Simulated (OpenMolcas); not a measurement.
# H2S (hydrogen sulfide), step by step

Wanted: a series of 9 runs (HF/3-21G, CASSCF(8,6)/3-21G, CASPT2(8,6)/3-21G, CASPT2[IPEA 0](8,6)/3-21G, SC-NEVPT2(8,6)/3-21G, PC-NEVPT2(8,6)/3-21G, MC-PDFT[tPBE](8,6)/3-21G, MRCI(8,6)/3-21G, and more) of H2S (hydrogen sulfide). 

The calculation is run with OpenMolcas 26.06.

**1. The system as given**

H2S: 3 atoms, total charge 0, spin state singlet. SMILES: `S`. The S1–H3 distance was set to 2.012 Å, away from the relaxed value. At this shape a bond of the SMILES string is far longer than usual.

Bond lengths: S1–H2 1.341 Å. A long bond or contact: S1–H3 2.012 Å.

**2. A single-point energy at HF/3-21G (run 1)**

The input, input.xyz:

```xyz
3

S      1.039950    -0.062350     0.569000
H      0.642350     1.215950     0.487500
H     -0.593400    -0.717100    -0.406300
```

The input, step1.inp:

```
>>> EXPORT MOLCAS_PRINT=2

&GATEWAY
 BasLib = $CurrDir
 Coord = input.xyz
 Basis = 3-21G
 Group = NoSym

&SEWARD

&SCF
 PrOrbitals = 1 1
```

The basis set 3-21G is read from a file made from the Basis Set Exchange's data (not shown).

The run is started by

```sh
$ export MOLCAS_MEM=1860
$ pymolcas step1.inp > step1.log
```

Output:

```text
--- Start Module: gateway ---
[...]
--- Stop Module: gateway /rc=_RC_ALL_IS_WELL_ ---
--- Start Module: seward ---
[...]
      Basis functions           17
--- Stop Module: seward /rc=_RC_ALL_IS_WELL_ ---
--- Start Module: scf ---
[...]
       Convergence after   9 Iterations
[...]
::    Total SCF energy                               -396.6248210717
[...]
      Total spin, S                                     0.0000000000
[...]
      Total electronic charge=   18.000000
      Total            charge=   -0.000000
[...]
      Dipole Moment (debye):
      Origin of the operator (angstrom)=    0.9797   -0.0439    0.5377
                   X= -1.2268E+00               Y=  9.4099E-01               Z= -5.7717E-01           Total=  1.6504E+00
      Quadrupole Moment (debye*angstrom):
[...]
--- Stop Module: scf /rc=_RC_ALL_IS_WELL_ ---
[...]
```

Wall time 1.6 s (1 thread of Arm Neoverse V1, shared host); peak memory 0.37 GiB.

**3. A single-point energy at CASSCF(8,6)/3-21G (run 2)**

input.xyz is that of step 2.

The input, step2.inp:

```
>>> EXPORT MOLCAS_PRINT=2

&GATEWAY
 BASLIB=$CurrDir
 COORD=input.xyz
 BASIS=3-21G
 GROUP=NoSym

&SEWARD

&RASSCF
 FILEORB=$CurrDir/step1.ScfOrb
 SPIN=1
 NACTEL=8 0 0
 INACTIVE=5
 RAS2=6
 ORBLISTING=Nothing
```

The basis set 3-21G is read from a file made from the Basis Set Exchange's data (not shown).

The run is started by

```sh
$ export MOLCAS_MEM=1860
$ pymolcas step2.inp > step2.log
```

Output:

```text
--- Start Module: gateway ---
[...]
--- Stop Module: gateway /rc=_RC_ALL_IS_WELL_ ---
--- Start Module: seward ---
[...]
      Basis functions           17
--- Stop Module: seward /rc=_RC_ALL_IS_WELL_ ---
--- Start Module: rasscf ---
[...]
      Number of active orbitals                  6
[...]
      Spin quantum number                      0.0
[...]
      Active orbitals                            6
[...]
      Number of CSFs                           105
[...]
      Number of root(s) required                 1
[...]
      Convergence after 10 iterations
[...]
      printout of CI-coefficients larger than  0.05 for root  1
      energy=    -396.693020
      conf/sym  111111     Coeff  Weight
             1  222200  -0.94929 0.90115
            31  220220   0.28587 0.08172
            52  202202   0.11348 0.01288
      Natural orbitals and occupation numbers for root  1
      sym 1:   1.997696   1.970342   1.832391   1.999253   0.169159   0.031158
      ************************************************************************************************************************
      *                                                    Final results                                                     *
[...]
::    RASSCF root number  1 Total energy:   -396.69302036
[...]
      Total electronic charge=   18.000000
      Total            charge=   -0.000000
[...]
      Dipole Moment (debye):
      Origin of the operator (angstrom)=    0.9797   -0.0439    0.5377
                   X= -8.7008E-01               Y=  9.8716E-01               Z= -3.7466E-01           Total=  1.3682E+00
      Quadrupole Moment (debye*angstrom):
[...]
--- Stop Module: rasscf /rc=_RC_ALL_IS_WELL_ ---
[...]
```

Run time: 1.7 s. Hardware: 1 thread of Arm Neoverse V1, shared host; peak memory 0.37 GiB.

Runs 3 to 7 aren't shown in full; the table further down has their settings and results.

**4. The energy at MRCI(8,6)/3-21G (run 8)**

input.xyz is that of step 3.

The input, step8.input:

```
&GATEWAY
  BasLib
  $CurrDir
  Coord
  input.xyz
  Basis
  3-21G
  Group
  NoSym

&SEWARD

&RASSCF
  FileOrb
  $CurrDir/step2.RasOrb
  Spin
  1
  Nactel
  8 0 0
  Inactive
  5
  Ras2
  6
  OrbListing
  Nothing

&MOTRA
  LumOrb
  Frozen
  5

&GUGA
  Electrons
  8
  Spin
  1
  Inactive
  0
  Active
  6
  CIAll
  1

&MRCI
  SDCI
```

The basis set 3-21G is read from a file made from the Basis Set Exchange's data (not shown).

The run is started by

```sh
$ export MOLCAS_MEM=1860
$ pymolcas step8.input > step8.log
```

Output:

```text
--- Start Module: gateway ---
[...]
--- Stop Module: gateway /rc=_RC_ALL_IS_WELL_ ---
[...]
      Basis functions           17
[...]
      Number of active orbitals                  6
[...]
      Spin quantum number                      0.0
[...]
      Active orbitals                            6
[...]
      Number of CSFs                           105
[...]
      Number of root(s) required                 1
[...]
      Convergence after  4 iterations
[...]
      printout of CI-coefficients larger than  0.05 for root  1
      energy=    -396.693020
      conf/sym  111111     Coeff  Weight
             1  222200  -0.94929 0.90115
            31  220220   0.28587 0.08172
            52  202202   0.11348 0.01288
      Natural orbitals and occupation numbers for root  1
      sym 1:   1.997696   1.970342   1.832392   1.999253   0.169159   0.031158
      ************************************************************************************************************************
      *                                                    Final results                                                     *
[...]
::    RASSCF root number  1 Total energy:   -396.69302036
[...]
      Dipole Moment (debye):
      Origin of the operator (angstrom)=    0.9797   -0.0439    0.5377
                   X= -8.7008E-01               Y=  9.8716E-01               Z= -3.7466E-01           Total=  1.3682E+00
      Quadrupole Moment (debye*angstrom):
[...]
      *** WARNING: Default frozen orbitals is overwritten by user input.
      *** Default values:   5
[...]
--- Start Module: guga ---
[...]
--- Stop Module: guga /rc=_RC_ALL_IS_WELL_ ---
--- Start Module: mrci ---
[...]
       (But an ACPF correction will be computed)
       USE THE DEFAULT ACPF G-VALUE GFAC=  0.25000000000000000
[...]
                      CI ENERGY:  -396.72730515
[...]
                ACPF CORRECTION:    -0.00044943
[...]
      Total electronic charge=   18.000000
      Total            charge=   -0.000000
[...]
     ACPF CORRECTION:     -0.00044943
[...]
  CI State   1     Total energy:   -396.72730515     QDav:     -0.00060187     QACPF:     -0.00044943
[...]
--- Stop Module: mrci /rc=_RC_ALL_IS_WELL_ ---
[...]
```

Wall time 1.9 s (1 thread of Arm Neoverse V1, shared host); peak memory 0.37 GiB.

**5. A single-point energy at MRACPF(8,6)/3-21G (run 9)**

input.xyz is that of step 4.

The input, step9.input:

```
&GATEWAY
 BasLib
 $CurrDir
 Coord
 input.xyz
 Basis
 3-21G
 Group
 NoSym

&SEWARD

&RASSCF
 FileOrb
 $CurrDir/step2.RasOrb
 Spin
 1
 Nactel
 8 0 0
 Inactive
 5
 Ras2
 6
 OrbListing
 Nothing

&MOTRA
 LumOrb
 Frozen
 5

&GUGA
 Electrons
 8
 Spin
 1
 Inactive
 0
 Active
 6
 CIAll
 1

&MRCI
 ACPF
```

The basis set 3-21G is read from a file made from the Basis Set Exchange's data (not shown).

The run is started by

```sh
$ export MOLCAS_MEM=1860
$ pymolcas step9.input > step9.log
```

Output:

```text
--- Start Module: gateway ---
[...]
--- Stop Module: gateway /rc=_RC_ALL_IS_WELL_ ---
[...]
      Basis functions           17
[...]
      Number of active orbitals                  6
[...]
      Spin quantum number                      0.0
[...]
      Active orbitals                            6
[...]
      Number of CSFs                           105
[...]
      Number of root(s) required                 1
[...]
      Convergence after  4 iterations
[...]
      printout of CI-coefficients larger than  0.05 for root  1
      energy=    -396.693020
      conf/sym  111111     Coeff  Weight
             1  222200  -0.94929 0.90115
            31  220220   0.28587 0.08172
            52  202202   0.11348 0.01288
      Natural orbitals and occupation numbers for root  1
      sym 1:   1.997696   1.970342   1.832392   1.999253   0.169159   0.031158
      ************************************************************************************************************************
      *                                                    Final results                                                     *
[...]
::    RASSCF root number  1 Total energy:   -396.69302036
[...]
      Dipole Moment (debye):
      Origin of the operator (angstrom)=    0.9797   -0.0439    0.5377
                   X= -8.7008E-01               Y=  9.8716E-01               Z= -3.7466E-01           Total=  1.3682E+00
      Quadrupole Moment (debye*angstrom):
[...]
      *** WARNING: Default frozen orbitals is overwritten by user input.
      *** Default values:   5
[...]
--- Start Module: guga ---
[...]
--- Stop Module: guga /rc=_RC_ALL_IS_WELL_ ---
--- Start Module: mrci ---
[...]
       USE THE DEFAULT ACPF G-VALUE GFAC=  0.25000000000000000
[...]
    MR ACPF CALCULATION.
[...]
            REFERENCE CI ENERGY:  -396.69302036
[...]
        ACPF CORRELATION ENERGY:    -0.03474057
                    ACPF ENERGY:  -396.72776093
[...]
      Total electronic charge=   18.000000
      Total            charge=    0.000000
[...]
  ACPF State   1     Total energy:   -396.72776093
[...]
--- Stop Module: mrci /rc=_RC_ALL_IS_WELL_ ---
[...]
```

Run time: 1.9 s. Hardware: 1 thread of Arm Neoverse V1, shared host; peak memory 0.37 GiB.

**6. Overview of the runs**

```
run                      level   active rule  inactive  energy (Eh)  dipole moment (D) of the reference  wall time
  1                   HF/3-21G             –         –  -396.624821                                1.65      1.6 s
  2          CASSCF(8,6)/3-21G  full valence         5  -396.693020                                1.37      1.7 s
  3          CASPT2(8,6)/3-21G  full valence         5  -396.722144                                1.37      1.7 s
  4  CASPT2[IPEA 0](8,6)/3-21G  full valence         5  -396.722526                                1.37      1.7 s
  5       SC-NEVPT2(8,6)/3-21G  full valence         5  -396.719377                                1.37      1.8 s
  6       PC-NEVPT2(8,6)/3-21G  full valence         5  -396.719948                                1.37      1.8 s
  7   MC-PDFT[tPBE](8,6)/3-21G  full valence         5  -397.142944                                1.37      1.9 s
  8            MRCI(8,6)/3-21G  full valence         5  -396.727305                                1.37      1.9 s
  9          MRACPF(8,6)/3-21G  full valence         5  -396.727761                                1.37      1.9 s
```

**7. Results**

| quantity | value |
| --- | --- |
| run 9, MRACPF(8,6)/3-21G: total energy | -396.72776 Eh |
| run 9, MRACPF(8,6)/3-21G: dipole moment (CASSCF density) | 1.37 D |

Below the HF energy at the same shape and in the same basis (3-21G): CASSCF(8,6) -68.2 mEh; CASPT2(8,6) -97.3 mEh; CASPT2[IPEA 0](8,6) -97.7 mEh; SC-NEVPT2(8,6) -94.6 mEh; PC-NEVPT2(8,6) -95.1 mEh; MRCI(8,6) -102.5 mEh. Active-space methods hold only the correlation inside their space unless a perturbation or CI step follows. All runs together took 16 s, the longest 1.9 s.
